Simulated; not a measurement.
## bcc Na

All values below come from PBE (PAW).

Settings: plane-wave cutoff 500 eV, 10×10×1 k mesh (along the axes of the cell as run), Fermi–Dirac smearing 0.1 eV, scalar-relativistic PAW data made under PBE.

Cell: relaxed at this level.

- surface energy of the (311) face = 0.24 J/m²
- work function of the (311) face = 2.66 eV

The slab of 22 atoms is relaxed and unreconstructed.

Computed values are for the static lattice.

Computing time: around 2.0 core-hours (rough).
